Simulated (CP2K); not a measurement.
# SCS-MP2/ccGRB-D (density fitting, core potential, ngrids 4, wfc cutoff 200 Ry) run of H3O+ (SMILES [OH3+])

Aim: the vertical ionisation energy of H3O+ at SCS-MP2/ccGRB-D (density fitting, core potential, ngrids 4, wfc cutoff 200 Ry), from 2 runs. 

The calculation is run with CP2K 2026.2.

2 further runs of the same task are left out: 2 set aside as unsound or not needed.

## Step 1: The system as given

H3O+ has 4 atoms, charge +1, and is taken as a singlet. SMILES: `[OH3+]`. The coordinates come from a PBE0-D4/def2-TZVP relaxation.

Bond lengths: O1–H2 0.978 Å, O1–H3 0.978 Å, O1–H4 0.978 Å. Angles: H2–O1–H3 113.0°, H2–O1–H4 113.0°, H3–O1–H4 113.0°.

## Step 2: The energy at SCS-MP2/ccGRB-D (density fitting, core potential, ngrids 4, wfc cutoff 200 Ry)

molecule.xyz reads:

```xyz
4

O      0.181970    -0.056700    -0.052760
H      0.219060     0.918440     0.015140
H     -0.408890    -0.368290    -0.767380
H      0.007860    -0.493450     0.805020
```

mol.inp reads:

```
&FORCE_EVAL
  METHOD QS
  &DFT
    BASIS_SET_FILE_NAME BASIS_ccGRB_UZH
    POTENTIAL_FILE_NAME POTENTIAL_UZH
    AUTO_BASIS RI_AUX MEDIUM
    CHARGE 1
    MULTIPLICITY 1
    # Quickstep
    &QS
      METHOD GPW
      EPS_DEFAULT 1.0E-10
    &END QS
    # real-space grids
    &MGRID
      CUTOFF 500
      REL_CUTOFF 40
      NGRIDS 4
    &END MGRID
    # no periodic images
    &POISSON
      PERIODIC NONE
      POISSON_SOLVER MULTIPOLE
    &END POISSON
    &SCF
      SCF_GUESS ATOMIC
      EPS_SCF 1.0E-07
      MAX_SCF 40
      &OT ON
        MINIMIZER DIIS
        PRECONDITIONER FULL_ALL
      &END OT
      &OUTER_SCF
        EPS_SCF 1.0E-07
        MAX_SCF 5
      &END OUTER_SCF
    &END SCF
    # functional
    &XC
      &XC_FUNCTIONAL NONE
      &END XC_FUNCTIONAL
      # exact exchange
      &HF
        FRACTION 1
        &SCREENING
          EPS_SCHWARZ 1.0E-09
          SCREEN_ON_INITIAL_P F
        &END SCREENING
        &INTERACTION_POTENTIAL
          POTENTIAL_TYPE COULOMB
        &END INTERACTION_POTENTIAL
        &MEMORY
          MAX_MEMORY 1050
        &END MEMORY
      &END HF
      # correlation from orbitals
      &WF_CORRELATION
        &RI_MP2
        &END RI_MP2
        SCALE_S 1.2
        SCALE_T 0.333333
        MEMORY 900
        &INTEGRALS
          ERI_METHOD GPW
          &WFC_GPW
            CUTOFF 200
            REL_CUTOFF 35
          &END WFC_GPW
        &END INTEGRALS
      &END WF_CORRELATION
    &END XC
    &PRINT
      &MOMENTS
        PERIODIC F
        REFERENCE COM
        MAX_MOMENT 1
      &END MOMENTS
      &MO_CUBES
        NLUMO 1
        NHOMO -1
        WRITE_CUBE F
      &END MO_CUBES
      &HIRSHFELD OFF
      &END HIRSHFELD
    &END PRINT
  &END DFT
  &SUBSYS
    # vacuum box
    &CELL
      ABC [angstrom] 7.6 8.4 8.6
      PERIODIC NONE
    &END CELL
    &TOPOLOGY
      COORD_FILE_NAME molecule.xyz
      COORD_FILE_FORMAT XYZ
      &CENTER_COORDINATES
      &END CENTER_COORDINATES
    &END TOPOLOGY
    &KIND O
      BASIS_SET ccGRB-D-q6
      POTENTIAL GTH-PBE0-q6
    &END KIND
    &KIND H
      BASIS_SET ccGRB-D-q1
      POTENTIAL GTH-PBE0-q1
    &END KIND
  &END SUBSYS
&END FORCE_EVAL

&GLOBAL
  PROJECT mol
  RUN_TYPE ENERGY
  PRINT_LEVEL MEDIUM
&END GLOBAL
```

Command:

```sh
$ OMP_NUM_THREADS=1 cp2k.psmp -i mol.inp > mol.out 2>&1
```

What it wrote, shortened:

```text
CP2K| version string:                                       CP2K version 2026.2
[...]
 GLOBAL| Method name                                                        CP2K
[...]
 GLOBAL| Run type                                                         ENERGY
[...]
 DFT| Spin restricted Kohn-Sham (RKS) calculation                            RKS
 DFT| Multiplicity                                                             1
[...]
 DFT| Charge                                                                   1
[...]
 QS| Method:                                                                 GPW
[...]
 QS| Density cutoff [a.u.]:                                                250.0
[...]
 QS| Relative density cutoff [a.u.]:                                        20.0
[...]
                             - Atoms:                                          4
[...]
                             - Spherical basis functions:                     28
[...]
 Number of electrons:                                                          8
[...]
     1 OT DIIS     0.15E+00    0.3     0.35242274       -15.2520582271 -1.53E+01
[...]
    20 OT DIIS     0.15E+00    0.2     0.00000003       -17.1632249361  4.94E-13
  *** SCF run converged in    20 steps ***
[...]
  Overlap energy of the core charge distribution:               0.00000005914805
  Self energy of the core charge distribution:                -45.38430656503133
  Core Hamiltonian energy:                                     13.03884235610746
  Hartree energy:                                              19.20428687960495
  Exchange-correlation energy:                                  0.00000000000000
  Hartree-Fock Exchange energy:                                -4.02204766597424
  Total energy:                                               -17.16322493614513
[...]
                     Mulliken Population Analysis
 #  Atom  Element  Kind  Atomic population                           Net charge
       1     O        1          5.891341                              0.108659
       2     H        2          0.702866                              0.297134
       3     H        2          0.702896                              0.297104
       4     H        2          0.702897                              0.297103
 # Total charge                              8.000000                  1.000000
[...]
  Dipole moment [Debye]
    X= -0.1484257E+01 Y=  0.4627966E+00 Z=  0.4299635E+00  Total=      1.6130930
[...]
 HOMO - LUMO gap [eV] :   22.282964
[...]
 ENERGY| Total FORCE_EVAL ( QS ) energy [hartree]            -17.352167622147761
[...]
```

Run time: 16 s. Hardware: 1 thread of Arm Neoverse V2, shared host; peak memory 0.65 GiB.

## Step 3: Doublet [H3O]2+, same level

molecule.xyz is that of step 2.

calc.inp reads:

```
&GLOBAL
  PROJECT calc
  RUN_TYPE ENERGY
  PRINT_LEVEL MEDIUM
&END GLOBAL

&FORCE_EVAL
  METHOD Quickstep
  &DFT
    BASIS_SET_FILE_NAME BASIS_ccGRB_UZH
    POTENTIAL_FILE_NAME POTENTIAL_UZH
    AUTO_BASIS RI_AUX MEDIUM
    CHARGE 2
    MULTIPLICITY 2
    UNRESTRICTED_KOHN_SHAM T
    &QS
      METHOD GPW
      EPS_DEFAULT 1.0E-10
    &END QS
    # real-space grids
    &MGRID
      CUTOFF 500
      REL_CUTOFF 40
      NGRIDS 4
    &END MGRID
    # cluster boundary conditions
    &POISSON
      PERIODIC NONE
      POISSON_SOLVER MULTIPOLE
    &END POISSON
    # SCF settings
    &SCF
      SCF_GUESS ATOMIC
      EPS_SCF 1.0E-07
      MAX_SCF 60
      ADDED_MOS 3
      &DIAGONALIZATION
        ALGORITHM STANDARD
      &END DIAGONALIZATION
      &MIXING
        METHOD DIRECT_P_MIXING
        ALPHA 0.4
      &END MIXING
    &END SCF
    # functional
    &XC
      &XC_FUNCTIONAL NONE
      &END XC_FUNCTIONAL
      &HF
        FRACTION 1
        &SCREENING
          EPS_SCHWARZ 1.0E-09
        &END SCREENING
        &MEMORY
          MAX_MEMORY 1050
        &END MEMORY
      &END HF
      # correlation from orbitals
      &WF_CORRELATION
        &RI_MP2
        &END RI_MP2
        SCALE_S 1.2
        SCALE_T 0.333333
        MEMORY 900
        &INTEGRALS
          ERI_METHOD GPW
          &WFC_GPW
            CUTOFF 200
            REL_CUTOFF 35
          &END WFC_GPW
        &END INTEGRALS
      &END WF_CORRELATION
    &END XC
    &PRINT
      &MOMENTS
        PERIODIC F
        REFERENCE COM
        MAX_MOMENT 1
      &END MOMENTS
      &MO ON
        ENERGIES T
        OCCUPATION_NUMBERS T
        NDIGITS 6
        &EACH
          QS_SCF 0
        &END EACH
        ADD_LAST NUMERIC
      &END MO
      &HIRSHFELD OFF
      &END HIRSHFELD
    &END PRINT
  &END DFT
  # atoms, cell and kinds
  &SUBSYS
    # box in angstrom
    &CELL
      ABC 7.6 8.4 8.6
      PERIODIC NONE
    &END CELL
    &TOPOLOGY
      COORD_FILE_NAME molecule.xyz
      COORD_FILE_FORMAT XYZ
      &CENTER_COORDINATES
      &END CENTER_COORDINATES
    &END TOPOLOGY
    &KIND O
      BASIS_SET ccGRB-D-q6
      POTENTIAL GTH-PBE0-q6
    &END KIND
    &KIND H
      BASIS_SET ccGRB-D-q1
      POTENTIAL GTH-PBE0-q1
    &END KIND
  &END SUBSYS
&END FORCE_EVAL
```

Command:

```sh
$ OMP_NUM_THREADS=1 cp2k.psmp calc.inp > calc.out
```

What it wrote, shortened:

```text
CP2K| version string:                                       CP2K version 2026.2
[...]
 GLOBAL| Method name                                                        CP2K
[...]
 GLOBAL| Run type                                                         ENERGY
[...]
 DFT| Spin unrestricted (spin-polarized) Kohn-Sham calculation               UKS
 DFT| Multiplicity                                                             2
[...]
 DFT| Charge                                                                   2
[...]
 QS| Method:                                                                 GPW
[...]
 QS| Density cutoff [a.u.]:                                                250.0
[...]
 QS| Relative density cutoff [a.u.]:                                        20.0
[...]
                             - Atoms:                                          4
[...]
                             - Spherical basis functions:                     28
[...]
 Number of electrons:                                                          4
[...]
     1 P_Mix/Diag. 0.40E+00    0.3     0.38673877       -14.6042529404 -1.46E+01
[...]
    16 DIIS/Diag.  0.16E-06    0.4     0.00000006       -16.3185198187  2.17E-12
  *** SCF run converged in    16 steps ***
[...]
  Overlap energy of the core charge distribution:               0.00000005914805
  Self energy of the core charge distribution:                -45.38430656503133
  Core Hamiltonian energy:                                     12.50294957583399
  Hartree energy:                                              20.26329007012340
  Exchange-correlation energy:                                  0.00000000000000
  Hartree-Fock Exchange energy:                                -3.70045295872557
  Total energy:                                               -16.31851981865146
[...]
  Ideal and single determinant S**2 :                    0.750000       0.757092
[...]
  Dipole moment [Debye]
    X= -0.1349001E+01 Y=  0.4208808E+00 Z=  0.3905417E+00  Total=      1.4661058
[...]
 ENERGY| Total FORCE_EVAL ( QS ) energy [hartree]            -16.459383642968415
[...]
```

Wall time 17 s (1 thread of Arm Neoverse V2, shared host); peak memory 0.68 GiB.

## Step 4: Summary of results

At SCS-MP2/ccGRB-D (density fitting, core potential, ngrids 4, wfc cutoff 200 Ry):

```
                                                                   quantity         value
                                                 singlet H3O+: total energy  -17.35217 Eh
                          singlet H3O+: HOMO energy (Hartree–Fock orbitals)     -25.85 eV
                          singlet H3O+: LUMO energy (Hartree–Fock orbitals)      -3.57 eV
                        singlet H3O+: HOMO–LUMO gap (Hartree–Fock orbitals)      22.28 eV
                                           singlet H3O+: correlation energy    -188.9 mEh
                                              doublet [H3O]2+: total energy  -16.45938 Eh
doublet [H3O]2+: HOMO energy (Hartree–Fock orbitals) (highest over α and β)     -43.81 eV
 doublet [H3O]2+: LUMO energy (Hartree–Fock orbitals) (lowest over α and β)     -20.65 eV
                                        doublet [H3O]2+: correlation energy    -140.9 mEh
                         doublet [H3O]2+: ⟨S²⟩ of the reference determinant         0.757
                       vertical ionisation energy (to the doublet dication)     24.294 eV
```

What this shows: Removing an electron at fixed nuclei costs 24.29 eV (560 kcal/mol).
